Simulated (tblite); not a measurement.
C₄H₆NO (doublet state).
Cartesian coordinates in Å at the GFN2-xTB level; atoms count from 1:
```
atom  x, y, z in Å
C1    -1.196    0.692   -0.339
C2    -0.524   -0.594    0.197
O3    -1.136   -1.713   -0.072
C4     1.014   -0.622   -0.115
C5     1.701    0.505    0.444
N6     2.225    1.411    0.904
H7    -1.154    0.673   -1.426
H8    -2.240    0.719   -0.039
H9    -0.683    1.575    0.031
H10   -0.578   -0.475    1.314
H11    1.131   -0.622   -1.202
H12    1.442   -1.548    0.278
```

Computed with GFN2-xTB (tblite): harmonic, unscaled wavenumbers at the GFN2-xTB geometry, gas phase. Against measured fundamentals such values can be off by several per cent, at times by over 20. One conformer, not necessarily the lowest. Open shells enter through the occupations alone, without spin polarisation, and single modes of such species can be off by tens of per cent.

Harmonic wavenumbers (cm⁻¹): 67.6, 147.1, 185.8, 327.8, 380.8, 395.2, 448.5, 524.7, 733.8, 800.1, 860.4, 964.8, 1003.8, 1020.3, 1059.2, 1085.8, 1111.1, 1239.1, 1283.9, 1367.2, 1403.0, 1455.8, 1469.9, 2403.6, 2532.6, 2963.8, 2978.5, 3031.4, 3051.1, 3058.0.

A = 7676, B = 2259, C = 1875 MHz; mass 84.045 u (most abundant isotopes); point group C1, symmetry number 1; spin multiplicity 2.

**Question.** Zero-point energy?

**Answer.** Half the sum of the wavenumbers: 19677 cm⁻¹ = 56.26 kcal/mol.

**Question.** Give the ideal-gas entropy at 273.15 K and 1 bar in the rigid-rotor, harmonic-oscillator model (classical rotation).

**Answer.** Translation 38.79, rotation 26.43, vibration 13.67, spin (R ln 2) 1.38: S = 80.3 cal/(mol K).

**Question.** And Cp and H(273.15 K) − H(0)?

**Answer.** Cp = 24.04 cal/(mol K), of which vibrations give 16.09 (their classical limit is 30 R = 59.6); H(273.15 K) − H(0) = 4.27 kcal/mol without the zero-point energy, 2.10 from vibrations.

**Question.** Blend soft modes into free rotors: weight 1/[1 + (100 cm⁻¹/ν̃)⁴] for the oscillator and the rest for a rotor with moment μB/(μ + B), μ = h/(8π²ν), B = 10⁻⁴⁴ kg m². What vibrational entropy results?

**Answer.** 12.91 cal/(mol K) in place of 13.67, which changes −T·S at 273.15 K by +0.21 kcal/mol.

**Question.** How do the functions run with temperature in this model?

**Answer.** 
```
 T (K)  S (cal/(mol K))  Cp (cal/(mol K))  H − H(0) (kcal/mol)  G − H(0) (kcal/mol)  ln q(vib)
    50             54.3              10.2                 0.44                -2.28       0.17
   100             62.3              13.4                 1.03                -5.20       0.69
298.15             82.4              25.6                 4.89               -19.69       3.37
373.15             88.7              30.1                 6.98               -26.11       4.45
   500             98.4              36.5                11.22               -37.98       6.29
   750            115.1              45.6                21.57               -64.73       9.88
  1000            129.1              51.5                33.76               -95.30      13.25
```

q(vib) and H(0) count from the zero-point level.

Hindered rotation and anharmonicity are outside this model. Other conformers, if any are populated, would add a mixing term that is left out. The structure is chiral; the term R ln 2 for an equal mix with its mirror image is left out.

Hardware: an Arm Neoverse V2 with one thread, shared host with 96 logical CPUs at a one-minute load of 57. Cost: 0.19 s of wall time. The figure is for the frequency step alone.
